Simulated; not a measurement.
# Molecular dynamics of BH$_{3}$O

The input (input.yaml):

```yaml
crystal:
  periodic: [false, false, false]
  atoms:
    - { symbol: B, position_ang: [-0.270912, 0.140329, 0.207884] }
    - { symbol: H, position_ang: [0.863998, -0.351806, 1.299777] }
    - { symbol: O, position_ang: [1.277697, -0.073855, 0.375206] }
    - { symbol: H, position_ang: [1.843336, -0.692346, -0.175444] }
    - { symbol: H, position_ang: [-0.52722, 0.025778, -0.980621] }
basis:
  gaussian: { orbitals: def2-TZVP }
hamiltonian:
  xc: pbe
  dispersion: d4
md:
  timestep: 0.5
  n_steps: 200
  ensemble: nve
  temperature: 300.0
  initial_velocities: maxwell_boltzmann
  seed: 10708
```

Command:

```bash
$ dft run input.yaml --threads 1 --pin off --max-ram 2048MiB --backend cpu --events-out ev --progress --plain --runs-dir out
```

It starts at the highest image of a converged band. Of that band: The profile has 2 maxima (images 1, 5) with wells between them (image 2): this band takes more than one step, which may be the mechanism or a detour left from its start path. Neighbouring images differ by up to 2.4 eV, so the band resolves the path poorly. A vibrational analysis at the climbing image gives one clearly imaginary mode, 1037i cm⁻¹: a first-order saddle point.

Output, in part (step lines, the closing report, with atoms numbered from 0):

```
md step     0: t =     0.00 fs  T =   300.0 K  F+E_penalty+E_count = -2765.75956379 eV  E_kin = 0.116334 eV  conserved = -2765.64322979 eV  (26 SCF iters)
md step     1: t =     0.50 fs  T =   291.5 K  F+E_penalty+E_count = -2765.75624951 eV  E_kin = 0.113043 eV  conserved = -2765.64320690 eV  (32 SCF iters)
md step     2: t =     1.00 fs  T =   267.6 K  F+E_penalty+E_count = -2765.74685604 eV  E_kin = 0.103764 eV  conserved = -2765.64309220 eV  (31 SCF iters)
md step     3: t =     1.50 fs  T =   233.0 K  F+E_penalty+E_count = -2765.73327259 eV  E_kin = 0.090369 eV  conserved = -2765.64290357 eV  (32 SCF iters)
md step     4: t =     2.00 fs  T =   195.5 K  F+E_penalty+E_count = -2765.71851377 eV  E_kin = 0.075828 eV  conserved = -2765.64268606 eV  (32 SCF iters)
md step     5: t =     2.50 fs  T =   163.8 K  F+E_penalty+E_count = -2765.70600863 eV  E_kin = 0.063507 eV  conserved = -2765.64250176 eV  (32 SCF iters)
md step     6: t =     3.00 fs  T =   145.0 K  F+E_penalty+E_count = -2765.69864297 eV  E_kin = 0.056235 eV  conserved = -2765.64240802 eV  (32 SCF iters)
md step     7: t =     3.50 fs  T =   143.0 K  F+E_penalty+E_count = -2765.69788534 eV  E_kin = 0.055452 eV  conserved = -2765.64243304 eV  (32 SCF iters)
[... lines left out ...]
Total energy: -2769.33485453 eV, -101.7711787814 hartree
Atom 0 at    -0.187300    -0.009704     0.234451 Å, force     3.928160    -5.608147     1.346355 eV/Å
Atom 1 at    -0.765839    -1.266594     0.313841 Å, force     1.044480     2.477739    -0.139075 eV/Å
Atom 2 at     1.360389    -0.063026     0.346328 Å, force    -4.363442     1.960893    -2.358828 eV/Å
Atom 3 at     1.502548     0.747561    -0.267741 Å, force     0.495296    -1.179921     1.561513 eV/Å
Atom 4 at    -0.765749     0.937767     0.271055 Å, force    -1.104493     2.349436    -0.409966 eV/Å
Dipole moment:    -0.081806     0.334835    -0.211298 e Å
```

The steps, from the saved trajectory:

```
time (fs)  T (K)  potential energy less start (eV)  conserved less start (meV/atom)
        0    300                             0.000                             0.00
        3    145                             0.061                             0.16
        6    249                             0.020                             0.03
        9    238                             0.025                             0.19
       12    938                            -0.245                             0.43
       15   4340                            -1.564                             0.58
       18  10680                            -4.033                            -1.62
       21  10170                            -3.832                            -0.93
       24   5238                            -1.913                             0.35
       27   2965                            -1.034                            -0.10
       30   1836                            -0.594                             0.38
       33   2719                            -0.938                             0.08
       36   5519                            -2.024                             0.02
       39   6289                            -2.314                             1.68
       42   9504                            -3.582                            -2.62
       45   5449                            -1.995                             0.41
       48   4104                            -1.476                            -0.23
       51   3319                            -1.169                             0.29
       54   6080                            -2.243                            -0.27
       57   8752                            -3.292                            -2.97
       60   7980                            -2.996                            -3.52
       63   7096                            -2.636                            -0.08
       66   2969                            -1.033                             0.42
       69   2921                            -1.018                            -0.29
       72   3511                            -1.239                             1.20
       75   9781                            -3.693                            -3.30
       78   7564                            -2.809                             1.57
       81   8754                            -3.281                            -0.53
       84   4885                            -1.778                            -0.04
       87   3724                            -1.326                             0.30
       90   4477                            -1.620                            -0.05
       93   6609                            -2.445                             0.20
       96   7337                            -2.754                            -5.08
       99  10403                            -3.946                            -5.68
```

All steps were run. Fragments with unpaired electrons part while the orbitals are held closed-shell, so from then on the energies and the motion are artefacts of the method.

Between its relaxed ends the band would form H2–O3 and break B1–H2. These pairs go: H2–O3 1.05 → 2.44 Å, B1–H2 1.65 → 1.39 Å. In the last frame they stand as before the step (other bonds may differ from the relaxed reactants and products). These pairs come and go: their bonding changes 10 times, last at 94 of 100 fs, so the outcome isn't settled. It ends as one piece, BH3O. Pairs count as bonded within 1.25 times the sum of covalent radii (0.12 Å more for H–H).

Last frame:

```xyz
5
Properties=species:S:1:pos:R:3
B -0.187 -0.010 0.234
H -0.766 -1.267 0.314
O 1.360 -0.063 0.346
H 1.502 0.748 -0.268
H -0.766 0.938 0.271
```

Time of the run: 2.5 min on 1 thread of Intel(R) Xeon(R) Platinum 8488C (Sapphire Rapids), on a shared host, peak memory 0.12 GiB.
